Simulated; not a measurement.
Input file:

```yaml
crystal:
  periodic: [false, false, false]
  atoms:
    - {symbol: N, position_ang: [0.073998, 0.000129, 0.542194]}
    - {symbol: C, position_ang: [-0.090877, 0.008503, -0.811362]}
    - {symbol: H, position_ang: [-0.014256, 0.839342, 1.057760]}
    - {symbol: H, position_ang: [0.068852, -0.942454, 1.075974]}
basis:
  gaussian: {orbitals: cc-pVDZ}
magnetization: {spin_polarized: false, initial_magnetization: 3}
hamiltonian: {xc: {name: r2SCAN}}
correlation: {method: bccd, electrons: valence, diis_vectors: 4}
```

```sh
$ dft run in.yaml --threads 1 --pin off --events-out ev --progress --plain --max-ram 2393MiB
```

Q: Roughly how long does this take on 1 thread of Arm Neoverse V2, shared host, and how much host memory?

A: 1.8 s wall and 0.18 GiB.

```
356 factors; integrals over basis functions are off by at most 1.6e-3 eV
mean field evaluation 1: about -2547.8644 eV, gradient 3.8e1 eV
mean field evaluation 2: about -2547.8640 eV, gradient 3.8e1 eV
mean field evaluation 4: about -2549.5843 eV, gradient 1.9e1 eV
mean field evaluation 8: about -2551.0597 eV, gradient 3.7e-1 eV
mean field evaluation 16: about -2551.0619 eV, gradient 1.1e-3 eV
mean field -2551.06187124 eV, -93.7497945963 hartree, gradient 5.6e-6 eV, S^2 3.750000; 0 other end points of the search recorded, 0 dependent functions left out
mean field evaluation 32: about -2538.5354 eV, gradient 1.9e-3 eV
2 core orbitals not correlated: weight in the atoms' cores, before any rotation towards them, 1.000 or more for the frozen orbitals, at most 0.000 for the correlated occupied ones
reference -2538.16707392 eV, -93.2759195350 hartree; 7, 4 occupied and 29, 32 virtual orbitals, 356 factors
second order -6.45786647 eV of doubles, -0.23502192 eV of singles
cycle   1  -6.91794895 eV  change   -2.3e-1 eV  update   4.8e-2
cycle   2  -7.05719379 eV  change   -1.4e-1 eV  update   1.5e-2
cycle   3  -7.09446933 eV  change   -3.7e-2 eV  update   6.0e-3
cycle   4  -7.09524766 eV  change   -7.8e-4 eV  update   1.8e-3
cycle   5  -7.09536923 eV  change   -1.2e-4 eV  update   8.0e-4
cycle   6  -7.09518517 eV  change    1.8e-4 eV  update   3.5e-4
cycle   7  -7.09539119 eV  change   -2.1e-4 eV  update   1.8e-4
cycle   8  -7.09544865 eV  change   -5.7e-5 eV  update   8.3e-5
cycle   9  -7.09548011 eV  change   -3.1e-5 eV  update   4.9e-5
cycle  10  -7.09547672 eV  change    3.4e-6 eV  update   3.3e-5
cycle  11  -7.09547335 eV  change    3.4e-6 eV  update   2.0e-5
cycle  12  -7.09547268 eV  change    6.7e-7 eV  update   1.2e-5
Total energy: -2545.26254660 eV, -93.5366733466 hartree
```
